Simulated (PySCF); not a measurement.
```xyz
9

C     -0.6291    -0.5906    -0.0930
C     -0.1927     0.8461    -0.0205
C      0.8218    -0.2553     0.1134
H     -0.9286    -0.9834    -1.0552
H     -1.1806    -0.9973     0.7439
H     -0.4496     1.4116     0.8650
H     -0.1967     1.4253    -0.9339
H      1.5043    -0.4208    -0.7092
H      1.2512    -0.4357     1.0895
```

Charge 0, multiplicity 1.

**Question.** Give the Mulliken and meta-Löwdin atomic charges from PySCF 2.14.0 with B3LYP-D3(BJ)/def2-TZVP.

**Answer.** 
| atom | Mulliken (e) | meta-Löwdin (e) |
|---|---|---|
| C1 | -0.21 | -0.23 |
| C2 | -0.21 | -0.23 |
| C3 | -0.21 | -0.23 |
| H4 | 0.10 | 0.12 |
| H5 | 0.10 | 0.12 |
| H6 | 0.10 | 0.12 |
| H7 | 0.10 | 0.12 |
| H8 | 0.10 | 0.12 |
| H9 | 0.10 | 0.12 |
